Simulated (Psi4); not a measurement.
**doublet C3H4O+ at 4 levels**

Aim: a comparison of 4 runs (UHF/cc-pVDZ, UMP2/cc-pVDZ, UCCSD/cc-pVDZ, UCCSD(T)/cc-pVDZ) of doublet C3H4O+. 

The results are computed with Psi4 1.11.

**1. The system as given**

C3H4O+ has 8 atoms, charge +1, and is taken as a doublet. As SMILES of the parent species, `CC=C=O`. Geometry: relaxed at PBE0-D4/def2-TZVP. That shape belongs to the parent species and isn't relaxed for this state.

Bond lengths: C1–C2 1.502 Å, C2–C3 1.308 Å, C3–O4 1.160 Å, C1–H5 1.093 Å, C1–H6 1.093 Å, C1–H7 1.090 Å, C2–H8 1.084 Å. Angles: C1–C2–C3 123.5°, C2–C3–O4 179.9°, C1–C2–H8 121.0°, C3–C2–H8 115.6°, C2–C1–H5 111.1°, C2–C1–H6 111.1°, C2–C1–H7 111.3°, H5–C1–H6 107.9°, H5–C1–H7 107.7°, H6–C1–H7 107.7°.

**2. Energy and gradient at UHF/cc-pVDZ (run 1)**

c3h4o.xyz

```xyz
8
C3H4O
C     -0.527260     0.797080    -0.183660
C     -0.086970    -0.563690     0.274760
C      1.122630    -1.027770     0.097370
O      2.196540    -1.437400    -0.061070
H     -1.351730     0.723880    -0.897750
H     -0.866500     1.405090     0.659100
H      0.287360     1.332930    -0.671970
H     -0.774070    -1.230150     0.783200
```

run.py

```python
import psi4

psi4.set_memory('2200 MB')
psi4.set_num_threads(1)
psi4.core.set_output_file('psi4.out', False)

with open('c3h4o.xyz') as f:
    atoms = ''.join(f.readlines()[2:])
m = psi4.geometry('1 2\n' + atoms + 'symmetry c1')

psi4.set_options({
    'basis': 'cc-pVDZ',
    'reference': 'uhf',
    'puream': True,
    'e_convergence': 1e-09,
    'd_convergence': 1e-08,
    'scf_type': 'pk',
    'maxiter': 100,
})

e, wfn = psi4.gradient('hf', return_wfn=True)
psi4.oeprop(wfn, 'QUADRUPOLE', 'MULLIKEN_CHARGES', 'WIBERG_LOWDIN_INDICES', title='HF')
print('gradient / Eh bohr^-1')
print(e.np.round(6))
print(f'energy = {wfn.energy():.10f} Eh')
```

On the command line:

```sh
$ python run.py
```

psi4.out:

```text
[...]
  Running in c1 symmetry.
[...]
  Nuclear repulsion =  102.657274662979447
[...]
  Multiplicity = 2
[...]
  Nalpha       = 15
  Nbeta        = 14
[...]
    Number of basis functions: 76
[...]
   @UHF iter   1:  -190.38440106221447   -4.58674e-01   5.20661e-03 DIIS/ADIIS
[...]
   @UHF iter  20:  -190.48562090246969   -1.42109e-12   7.09003e-09 DIIS
[...]
   @S^2 Observed:                8.205772954E-01
[...]
  @UHF Final Energy:  -190.48562090246969
   => Energetics <=
    Nuclear Repulsion Energy =            102.6572746629794466
    One-Electron Energy =                -453.1427977651858896
    Two-Electron Energy =                 159.9999021997367663
    Total Energy =                       -190.4856209024696909
  UHF NO Occupations:
  HONO-2 :   13  A 1.9943036
  HONO-1 :   14  A 1.9738071
[...]
  -Total Gradient:
     Atom            X                  Y                   Z
    ------   -----------------  -----------------  -----------------
       1       -0.007265530675    -0.013424953363     0.008082570846
       2        0.072725649418    -0.029327872522    -0.009994209645
       3       -0.173390924379     0.066150963676     0.025572864509
       4        0.105202698453    -0.040175416456    -0.015500170382
       5        0.000335649450     0.006145613167    -0.002833468408
       6        0.000360625136     0.006171289945    -0.002752182491
       7        0.000576140904     0.001310174734    -0.000734954730
       8        0.001455691691     0.003150200819    -0.001840449698
[...]
 Multipole Moments:
 ------------------------------------------------------------------------------------
     Multipole            Electronic (a.u.)      Nuclear  (a.u.)        Total (a.u.)
 ------------------------------------------------------------------------------------
 L = 1.  Multiply by 2.5417464519 to convert [e a0] to [Debye]
 Dipole X            :          4.0895352           -5.1059281           -1.0163929
 Dipole Y            :         -3.9247455            4.1141787            0.1894333
 Dipole Z            :          0.4339353           -0.1972446            0.2366907
 Magnitude           :                                                    1.0606422
 L = 2.  Multiply by 1.3450342976 to convert [e a0^2] to [Debye ang]
 Quadrupole XX       :       -157.1334344          145.2531988          -11.8802357
 Quadrupole XY       :         95.0927062          -96.7180241           -1.6253179
[...]
```

Standard output:

```text
gradient / Eh bohr^-1
[[-0.007266 -0.013425  0.008083]
 [ 0.072726 -0.029328 -0.009994]
 [-0.173391  0.066151  0.025573]
 [ 0.105203 -0.040175 -0.0155  ]
 [ 0.000336  0.006146 -0.002833]
 [ 0.000361  0.006171 -0.002752]
 [ 0.000576  0.00131  -0.000735]
 [ 0.001456  0.00315  -0.00184 ]]
energy = -190.4856209025 Eh
```

Wall time 11 s (1 thread of Intel Xeon Platinum 8259CL at 2.50GHz (Skylake/Cascade Lake), shared host); peak memory 0.26 GiB.

**3. A single-point energy at UMP2/cc-pVDZ (run 2)**

input.inp

```
memory 2.2 GB

molecule {
  1 2
  C     -0.527260     0.797080    -0.183660
  C     -0.086970    -0.563690     0.274760
  C      1.122630    -1.027770     0.097370
  O      2.196540    -1.437400    -0.061070
  H     -1.351730     0.723880    -0.897750
  H     -0.866500     1.405090     0.659100
  H      0.287360     1.332930    -0.671970
  H     -0.774070    -1.230150     0.783200
  symmetry c1
  no_reorient
  no_com
}

set globals {
  basis           cc-pVDZ
  reference       uhf
  puream          true
  e_convergence   1e-09
  d_convergence   1e-08
  scf_type        pk
  num_frozen_docc 4
  mp2_type        conv
  maxiter         100
}

energy_value, wavefunction = energy("mp2", return_wfn=True)
```

On the command line:

```sh
$ psi4 -n 1 input.inp input.out
```

input.out:

```text
[...]
  Running in c1 symmetry.
[...]
  Nuclear repulsion =  102.657274662979461
[...]
  Multiplicity = 2
[...]
  Nalpha       = 15
  Nbeta        = 14
[...]
    Number of basis functions: 76
[...]
   @UHF iter   1:  -190.38440106221472   -4.58674e-01   5.20661e-03 ADIIS/DIIS
[...]
   @UHF iter  20:  -190.48562090246978   -1.44951e-12   7.09003e-09 DIIS
[...]
   @S^2 Observed:                8.205772954E-01
[...]
    Orbital Energies [Eh]
    ---------------------
    Alpha Occupied:
       1A    -20.973347     2A    -11.681839     3A    -11.578989
       4A    -11.471729     5A     -1.798210     6A     -1.409879
       7A     -1.188314     8A     -1.049934     9A     -0.977169
      10A     -0.972312    11A     -0.916640    12A     -0.828965
      13A     -0.824235    14A     -0.767700    15A     -0.681847
    Alpha Virtual:
      16A     -0.139535    17A     -0.063650    18A     -0.011435
      19A      0.026365    20A      0.049921    21A      0.076732
      22A      0.131243    23A      0.184303    24A      0.226000
      25A      0.350145    26A      0.406251    27A      0.428650
[...]
  @UHF Final Energy:  -190.48562090246978
   => Energetics <=
    Nuclear Repulsion Energy =            102.6572746629794608
    One-Electron Energy =                -453.1427977651857191
    Two-Electron Energy =                 159.9999021997364537
    Total Energy =                       -190.4856209024697762
  UHF NO Occupations:
  HONO-2 :   13  A 1.9943036
  HONO-1 :   14  A 1.9738071
[...]
 Multipole Moments:
 ------------------------------------------------------------------------------------
     Multipole            Electronic (a.u.)      Nuclear  (a.u.)        Total (a.u.)
 ------------------------------------------------------------------------------------
 L = 1.  Multiply by 2.5417464519 to convert [e a0] to [Debye]
 Dipole X            :        -33.5772357           33.8596970            0.2824613
 Dipole Y            :         25.6882033          -26.5199062           -0.8317029
 Dipole Z            :         -0.6972109            0.9729066            0.2756957
 Magnitude           :                                                    0.9206097
[...]
	SCS-MP2 Total Energy (a.u.)        :  -191.01664391796689
	SOS-MP2 Total Energy (a.u.)        :  -190.97005006691390
	SCSN-MP2 Total Energy (a.u.)       :  -190.73163643602967
[...]
	SOS-PI-MP2 Total Energy (a.u.)     :  -191.05078826098790
[...]
	MP2 Total Energy (a.u.)            :  -191.02909342599889
[...]
```

Wall time 7.8 s (1 thread of Intel Xeon Platinum 8259CL at 2.50GHz (Skylake/Cascade Lake), shared host); peak memory 0.33 GiB.

**4. A single-point energy at UCCSD/cc-pVDZ (run 3)**

input.in

```
memory 2200 MB

molecule system {
  1 2
  C     -0.527260     0.797080    -0.183660
  C     -0.086970    -0.563690     0.274760
  C      1.122630    -1.027770     0.097370
  O      2.196540    -1.437400    -0.061070
  H     -1.351730     0.723880    -0.897750
  H     -0.866500     1.405090     0.659100
  H      0.287360     1.332930    -0.671970
  H     -0.774070    -1.230150     0.783200
  symmetry c1
  no_reorient
  no_com
}

set basis cc-pVDZ
set reference uhf
set puream true
set e_convergence 1e-09
set d_convergence 1e-08
set scf_type pk
set num_frozen_docc 4
set maxiter 100

e_tot, wfn = energy('ccsd', return_wfn=True)
print_variables()
```

On the command line:

```sh
$ psi4 input.in input.out -n 1
```

input.out:

```text
[...]
  Running in c1 symmetry.
[...]
  Nuclear repulsion =  102.657274662979461
[...]
  Multiplicity = 2
[...]
  Nalpha       = 15
  Nbeta        = 14
[...]
    Number of basis functions: 76
[...]
   @UHF iter   1:  -190.38440106221472   -4.58674e-01   5.20661e-03 DIIS/ADIIS
[...]
   @UHF iter  20:  -190.48562090246978   -1.44951e-12   7.09003e-09 DIIS
[...]
   @S^2 Observed:                8.205772954E-01
[...]
    Orbital Energies [Eh]
    ---------------------
    Alpha Occupied:
       1A    -20.973347     2A    -11.681839     3A    -11.578989
       4A    -11.471729     5A     -1.798210     6A     -1.409879
       7A     -1.188314     8A     -1.049934     9A     -0.977169
      10A     -0.972312    11A     -0.916640    12A     -0.828965
      13A     -0.824235    14A     -0.767700    15A     -0.681847
    Alpha Virtual:
      16A     -0.139535    17A     -0.063650    18A     -0.011435
      19A      0.026365    20A      0.049921    21A      0.076732
      22A      0.131243    23A      0.184303    24A      0.226000
      25A      0.350145    26A      0.406251    27A      0.428650
[...]
  @UHF Final Energy:  -190.48562090246978
   => Energetics <=
    Nuclear Repulsion Energy =            102.6572746629794608
    One-Electron Energy =                -453.1427977651857191
    Two-Electron Energy =                 159.9999021997364537
    Total Energy =                       -190.4856209024697762
  UHF NO Occupations:
  HONO-2 :   13  A 1.9943036
  HONO-1 :   14  A 1.9738071
[...]
 Multipole Moments:
 ------------------------------------------------------------------------------------
     Multipole            Electronic (a.u.)      Nuclear  (a.u.)        Total (a.u.)
 ------------------------------------------------------------------------------------
 L = 1.  Multiply by 2.5417464519 to convert [e a0] to [Debye]
 Dipole X            :        -33.5772357           33.8596970            0.2824613
 Dipole Y            :         25.6882033          -26.5199062           -0.8317029
 Dipole Z            :         -0.6972109            0.9729066            0.2756957
 Magnitude           :                                                    0.9206097
[...]
      * MP2 total energy                      = -191.029093425998980
[...]
      * CCSD total energy                     = -191.064514520415827
[...]
```

Run time: 45 s. Hardware: 1 thread of Intel Xeon Platinum 8259CL at 2.50GHz (Skylake/Cascade Lake), shared host; peak memory 0.45 GiB.

**5. A single-point energy at UCCSD(T)/cc-pVDZ (run 4)**

c3h4o.py

```python
import psi4

psi4.set_memory(2200000000)
psi4.set_num_threads(1)
psi4.core.set_output_file('psi4.out', False)

geom = psi4.geometry("""
1 2
C
C 1 1.501899
C 2 1.307658 1 123.45713
O 3 1.160251 1 149.47735 2 -179.99146
H 1 1.093176 2 111.08855 3 119.80349
H 1 1.093163 5 107.86587 2 -121.95392
H 1 1.090499 6 107.68195 5 115.96184
H 2 1.083876 3 115.58233 1 179.97695
units angstrom
symmetry c1
no_reorient
no_com
""")

options = {'reference': 'uhf', 'puream': True, 'e_convergence': 1e-09, 'd_convergence': 1e-08, 'scf_type': 'pk', 'num_frozen_docc': 4, 'maxiter': 100}
psi4.set_options(options)

E, wfn = psi4.energy("ccsd(t)/cc-pVDZ", return_wfn=True)
print(f'total energy {E:.8f} hartree = {E * 27.211386:.5f} eV')
for k, v in sorted(psi4.core.scalar_variables().items()):
    print(f'{k:45s} {v:18.10f}')
```

On the command line:

```sh
$ python c3h4o.py
```

psi4.out:

```text
[...]
  Running in c1 symmetry.
[...]
  Nuclear repulsion =  102.657266659836068
[...]
  Multiplicity = 2
[...]
  Nalpha       = 15
  Nbeta        = 14
[...]
    Number of basis functions: 76
[...]
   @UHF iter   1:  -190.38440111523130   -4.58675e-01   5.20660e-03 DIIS/ADIIS
[...]
   @UHF iter  20:  -190.48562091747911   -1.70530e-12   7.09026e-09 DIIS
[...]
   @S^2 Observed:                8.205772333E-01
[...]
    Orbital Energies [Eh]
    ---------------------
    Alpha Occupied:
       1A    -20.973347     2A    -11.681839     3A    -11.578989
       4A    -11.471730     5A     -1.798210     6A     -1.409879
       7A     -1.188314     8A     -1.049934     9A     -0.977169
      10A     -0.972312    11A     -0.916640    12A     -0.828965
      13A     -0.824234    14A     -0.767700    15A     -0.681847
    Alpha Virtual:
      16A     -0.139535    17A     -0.063650    18A     -0.011435
      19A      0.026365    20A      0.049921    21A      0.076732
      22A      0.131243    23A      0.184302    24A      0.226000
      25A      0.350145    26A      0.406251    27A      0.428650
[...]
  @UHF Final Energy:  -190.48562091747911
   => Energetics <=
    Nuclear Repulsion Energy =            102.6572666598360684
    One-Electron Energy =                -453.1427826518478241
    Two-Electron Energy =                 159.9998950745326454
    Total Energy =                       -190.4856209174791104
  UHF NO Occupations:
  HONO-2 :   13  A 1.9943036
  HONO-1 :   14  A 1.9738072
[...]
 Multipole Moments:
 ------------------------------------------------------------------------------------
     Multipole            Electronic (a.u.)      Nuclear  (a.u.)        Total (a.u.)
 ------------------------------------------------------------------------------------
 L = 1.  Multiply by 2.5417464519 to convert [e a0] to [Debye]
 Dipole X            :         -0.0000344           -0.0002775           -0.0003119
 Dipole Y            :         -2.9035888            3.8869885            0.9833997
 Dipole Z            :          4.8872700           -5.2846198           -0.3973499
 Magnitude           :                                                    1.0606423
[...]
      * MP2 total energy                      = -191.029093440651337
[...]
      * CCSD total energy                     = -191.064514536998445
[...]
      * CCSD(T) total energy                     = -191.085338414285559
```

Wall time 83 s (1 thread of Intel Xeon Platinum 8259CL at 2.50GHz (Skylake/Cascade Lake), shared host); peak memory 0.46 GiB.

**6. The series**

| run | level | task | frozen core orbitals | energy (Eh) | HOMO energy (eV) | LUMO energy (eV) | ⟨S²⟩ | wall time |
| --- | --- | --- | --- | --- | --- | --- | --- | --- |
| 1 | UHF/cc-pVDZ | gradient | 0 | -190.485621 | -18.55 | -6.60 | 0.821 | 11 s |
| 2 | UMP2/cc-pVDZ | energy | 4 | -191.029093 | -18.55 | -6.60 | 0.821 | 7.8 s |
| 3 | UCCSD/cc-pVDZ | energy | 4 | -191.064515 | -18.55 | -6.60 | 0.821 | 45 s |
| 4 | UCCSD(T)/cc-pVDZ | energy | 4 | -191.085338 | -18.55 | -6.60 | 0.821 | 83 s |

**7. What came out**

| quantity | value |
| --- | --- |
| run 4: total energy | -191.08534 Eh |
| run 4: HOMO energy (Hartree–Fock orbitals) (highest over α and β) | -18.55 eV |
| run 4: LUMO energy (Hartree–Fock orbitals) (lowest over α and β) | -6.60 eV |
| run 4: correlation energy (4 core orbitals frozen) | -599.7 mEh |
| run 4: (T) correction | -20.82 mEh |
| run 4: ⟨S²⟩ of the reference determinant | 0.821 |
| run 4: T1 diagnostic | 0.034 |

In words: Below the UHF energy at the same shape and in the same basis (cc-pVDZ): UMP2 -543.5 mEh; UCCSD -578.9 mEh; UCCSD(T) -599.7 mEh. All runs together took 2.4 min, the longest 83 s.
